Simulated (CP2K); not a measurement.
# C4H5F (SMILES C=CC(=C)F), run twice

Wanted: energy and gradient of C4H5F, AM1.

The results are computed with CP2K 2026.2.

4 further runs of the same task are left out: 4 set aside as unsound or not needed.

### 1 The molecule

C4H5F has 10 atoms, charge 0, and is taken as a singlet. As SMILES, `C=CC(=C)F`. The coordinates come from a GFN2-xTB relaxation. This is one conformer, not always the lowest.

Bond lengths: C1–C2 1.328 Å, C2–C3 1.450 Å, C3–C4 1.328 Å, C3–F5 1.355 Å, C1–H6 1.076 Å, C1–H7 1.077 Å, C2–H8 1.080 Å, C4–H9 1.075 Å, C4–H10 1.073 Å. Some angles: C1–C2–C3 123.9°, C2–C3–C4 126.4°, C2–C3–F5 114.9°, C4–C3–F5 118.7°, C1–C2–H8 121.4°, C3–C2–H8 114.6°, C2–C1–H6 121.7°, C2–C1–H7 121.4°, C3–C4–H9 121.4°, C3–C4–H10 120.8°.

### 2 The input as first written

Contents of gas.inp:

```
&GLOBAL
 PROJECT_NAME gas
 RUN_TYPE ENERGY_FORCE
 PRINT_LEVEL MEDIUM
&END GLOBAL

&FORCE_EVAL
 METHOD Quickstep
 &DFT
  CHARGE 0
  MULTIPLICITY 1
  &QS
   METHOD AM1
   EPS_DEFAULT 1.0E-10
   &SE
    &COULOMB
     CUTOFF [angstrom] 50
     RC_RANGE [angstrom] 0
    &END COULOMB
    &EXCHANGE
     CUTOFF [angstrom] 50
     RC_RANGE [angstrom] 0
    &END EXCHANGE
   &END SE
  &END QS
  &POISSON
   PERIODIC NONE
   POISSON_SOLVER ANALYTIC
  &END POISSON
  &SCF
   SCF_GUESS ATOMIC
   EPS_SCF 1.0E-07
   MAX_SCF 50
   &OT ON
    MINIMIZER CG
    PRECONDITIONER FULL_ALL
   &END OT
   &OUTER_SCF
    EPS_SCF 1.0E-07
    MAX_SCF 2
   &END OUTER_SCF
  &END SCF
  &PRINT
   &MOMENTS
    PERIODIC F
    REFERENCE COM
    MAX_MOMENT 1
   &END MOMENTS
   &MO_CUBES
    NLUMO 5
    NHOMO -1
    WRITE_CUBE F
   &END MO_CUBES
   &HIRSHFELD OFF
   &END HIRSHFELD
  &END PRINT
 &END DFT
 &SUBSYS
  &CELL
   ABC [angstrom] 17.1 14.3 15
   PERIODIC NONE
  &END CELL
  &COORD
   C     -1.457570    -0.652230    -0.903630
   C     -0.656160    -0.355890     0.113150
   C      0.616200     0.324900    -0.030860
   C      1.454940     0.642800     0.948790
   F      0.947180     0.652580    -1.303000
   H     -2.395540    -1.157450    -0.755920
   H     -1.197290    -0.394500    -1.916900
   H     -0.917040    -0.612500     1.129760
   H      2.381090     1.150660     0.749590
   H      2.731090     1.150660     0.749590
  &END COORD
  &TOPOLOGY
   &CENTER_COORDINATES
   &END CENTER_COORDINATES
  &END TOPOLOGY
 &END SUBSYS
 &PRINT
  &FORCES ON
  &END FORCES
 &END PRINT
&END FORCE_EVAL
```

Command:

```sh
$ OMP_NUM_THREADS=1 cp2k.psmp -i gas.inp -o gas.out
```

The log of the run:

```text
CP2K| version string:                                       CP2K version 2026.2
[...]
 GLOBAL| Method name                                                        CP2K
[...]
 GLOBAL| Run type                                                   ENERGY_FORCE
[...]
                             - Atoms:                                         10
[...]
                             - Spherical basis functions:                     25
[...]
 *** WARNING in particle_methods.F:720 :: The distance between the atoms 9 ***
 *** and 10 is only 0.350 angstrom and thus smaller than the threshold of  ***
 *** 0.500 angstrom                                                        ***
[...]
 Number of electrons:                                                         28
[...]
     1 OT CG       0.15E+00    0.0     0.36640187       -32.5705395200 -3.26E+01
[...]
     6 OT CG       0.39E+00    0.0     0.00000003       -38.7830279010 -7.39E-13
  *** SCF run converged in     6 steps ***
  Core-core repulsion energy [eV]:                           2029.20537361568768
  Core Hamiltonian energy [eV]:                             -1708.75439511597256
  Two-electron integral energy [eV]:                        -2751.58167566448537
  Electronic energy [eV]:                                   -3084.54523294821502
  Total energy [eV]:                                        -1055.33985933252734
  Atomic reference energy [eV]:                              1064.29378850989656
  Heat of formation [kcal/mol]:                               206.48252843773153
[...]
 SE_DIPOLE| Moment [Debye]         -1.48341123      -0.63330780       0.68620375
 SE_DIPOLE| Derivative [a.u.]       0.00000000       0.00000000       0.00000000
 *** WARNING in qs_scf_post_se.F:140 :: Printing of MO cube files not ***
 *** implemented for Semi-Empirical method.                           ***
 ENERGY| Total FORCE_EVAL ( QS ) energy [hartree]            -38.783027900959070
 FORCES| Atomic forces [hartree/bohr]
 FORCES|   Atom     x               y               z               |f|
 FORCES|      1  5.07214174E-03  2.44036044E-03  3.23277509E-03   6.49097956E-03
 FORCES|      2 -1.41866196E-03 -4.95637492E-04  9.65453441E-03   9.77078773E-03
 FORCES|      3  1.22869811E-04  3.17828185E-03 -2.44335267E-02   2.46396793E-02
 FORCES|      4 -1.38121644E-01 -7.93587002E-02  8.35565175E-02   1.79880748E-01
 FORCES|      5  5.78648454E-03  5.91109806E-03 -3.75813749E-02   3.84809592E-02
 FORCES|      6 -1.41128116E-02 -7.73839983E-03  1.33161118E-03   1.61501539E-02
 FORCES|      7  1.50824556E-03  2.72337489E-03 -1.62338374E-02   1.65296416E-02
 FORCES|      8 -3.18405540E-03 -3.68556365E-03  1.65897211E-02   1.72898940E-02
 FORCES|      9 -3.23204614E-01  6.24851982E-02 -1.93677161E-02   3.29758595E-01
 FORCES|     10  4.67552045E-01  1.45399877E-02 -1.67487042E-02   4.68077819E-01
 FORCES| Sum     5.55111512E-16  2.77555756E-17 -8.74300632E-16
 FORCES| Total atomic force                                       1.03601195E-15
[...]
```

Wall time 2.5 s (1 thread of Intel Xeon Platinum 8375C at 2.90GHz (Ice Lake), shared host); peak memory 0.18 GiB.

### 3 Reading the log

The program ended normally, but the settings are unsound, so its numbers aren't properties of the molecule.

Cause: two atoms lie on top of or far too near each other. As the program read them, the closest atoms are 0.35 Å apart, against 1.07 Å in the sound input.

### 4 Try two

Contents of mol.inp:

```
&GLOBAL
  PROJECT_NAME mol
  RUN_TYPE ENERGY_FORCE
  PRINT_LEVEL MEDIUM
&END

&FORCE_EVAL
  METHOD Quickstep
  &DFT
    &QS
      METHOD AM1
      EPS_DEFAULT 1.0E-10
      &SE
        &COULOMB
          CUTOFF [angstrom] 50
          RC_RANGE [angstrom] 0
        &END
        &EXCHANGE
          CUTOFF [angstrom] 50
          RC_RANGE [angstrom] 0
        &END
      &END
    &END
    &POISSON
      PERIODIC NONE
      POISSON_SOLVER ANALYTIC
    &END
    &SCF
      SCF_GUESS ATOMIC
      EPS_SCF 1.0E-07
      MAX_SCF 40
      &OT
        MINIMIZER CG
        PRECONDITIONER FULL_ALL
      &END
      &OUTER_SCF
        EPS_SCF 1.0E-07
        MAX_SCF 10
      &END
    &END
    &PRINT
      &MOMENTS
        PERIODIC F
        REFERENCE COM
        MAX_MOMENT 1
      &END
      &MO_CUBES
        NLUMO 5
        NHOMO -1
        WRITE_CUBE F
      &END
      &HIRSHFELD OFF
      &END
    &END
  &END
  &SUBSYS
    &CELL
      ABC 16.8 14.3 15.9
      PERIODIC NONE
    &END
    &COORD
      C     -1.457570    -0.652230    -0.903630
      C     -0.656160    -0.355890     0.113150
      C      0.616200     0.324900    -0.030860
      C      1.454940     0.642800     0.948790
      F      0.947180     0.652580    -1.303000
      H     -2.395540    -1.157450    -0.755920
      H     -1.197290    -0.394500    -1.916900
      H     -0.917040    -0.612500     1.129760
      H      2.381090     1.150660     0.749590
      H      1.224200     0.401630     1.969020
    &END
    &TOPOLOGY
      &CENTER_COORDINATES
      &END
    &END
  &END
  &PRINT
    &FORCES ON
    &END
  &END
&END
```

Command:

```sh
$ OMP_NUM_THREADS=1 cp2k.psmp -i mol.inp -o mol.out
```

The log of the run:

```text
CP2K| version string:                                       CP2K version 2026.2
[...]
 GLOBAL| Method name                                                        CP2K
[...]
 GLOBAL| Run type                                                   ENERGY_FORCE
[...]
                             - Atoms:                                         10
[...]
                             - Spherical basis functions:                     25
[...]
 Number of electrons:                                                         28
[...]
     1 OT CG       0.15E+00    0.0     0.35644068       -32.7453664200 -3.27E+01
[...]
     6 OT CG       0.44E+00    0.0     0.00000003       -39.1318036652 -9.66E-13
  *** SCF run converged in     6 steps ***
  Core-core repulsion energy [eV]:                           2028.76856426321228
  Core Hamiltonian energy [eV]:                             -1703.07865122402677
  Two-electron integral energy [eV]:                        -2781.04088714688214
  Electronic energy [eV]:                                   -3093.59909479746784
  Total energy [eV]:                                        -1064.83053053425556
  Atomic reference energy [eV]:                              1064.29378850989656
  Heat of formation [kcal/mol]:                               -12.37756610679315
[...]
 SE_DIPOLE| Moment [Debye]          0.74768602       0.51019702      -1.03051273
 SE_DIPOLE| Derivative [a.u.]       0.00000000       0.00000000       0.00000000
 *** WARNING in qs_scf_post_se.F:140 :: Printing of MO cube files not ***
 *** implemented for Semi-Empirical method.                           ***
 ENERGY| Total FORCE_EVAL ( QS ) energy [hartree]            -39.131803665240689
 FORCES| Atomic forces [hartree/bohr]
 FORCES|   Atom     x               y               z               |f|
 FORCES|      1  3.27392818E-03  1.36133250E-03  4.21068237E-03   5.50469599E-03
 FORCES|      2 -2.92239347E-03 -1.92560731E-03  3.59970987E-03   5.02058345E-03
 FORCES|      3 -5.80058876E-03 -4.45789363E-04 -2.15576274E-02   2.23288347E-02
 FORCES|      4  3.74096451E-03  1.86490006E-04  1.67065637E-02   1.71212986E-02
 FORCES|      5  4.91810359E-03  4.88843010E-03 -1.96271008E-02   2.08160414E-02
 FORCES|      6 -1.45611780E-02 -7.77433397E-03  1.03512122E-03   1.65390341E-02
 FORCES|      7  1.80397210E-03  2.83443924E-03 -1.64275371E-02   1.67675978E-02
 FORCES|      8 -3.78362385E-03 -3.91789445E-03  1.59099870E-02   1.68164619E-02
 FORCES|      9  1.49381174E-02  7.81441920E-03 -8.34253320E-04   1.68792321E-02
 FORCES|     10 -1.60730169E-03 -3.02148596E-03  1.69844545E-02   1.73258330E-02
 FORCES| Sum     9.57567359E-16  2.23779328E-16  3.33066907E-16
 FORCES| Total atomic force                                       1.03824178E-15
[...]
```

Run time: 2.2 s. Hardware: 1 thread of Intel Xeon Platinum 8375C at 2.90GHz (Ice Lake), shared host; peak memory 0.18 GiB.

### 5 Outcome

Level: AM1.

| quantity | value |
| --- | --- |
| total energy | -39.13180 Eh |
| dipole moment | 1.37 D |
| heat of formation at this unrelaxed shape | -12.4 kcal/mol |
| largest force on an atom | 1.148 eV/Å |

**Reading.** The first attempt's energy was +9.491 eV off this one. The largest force is 1.15 eV/Å: the shape isn't a stationary point for this species at this level.
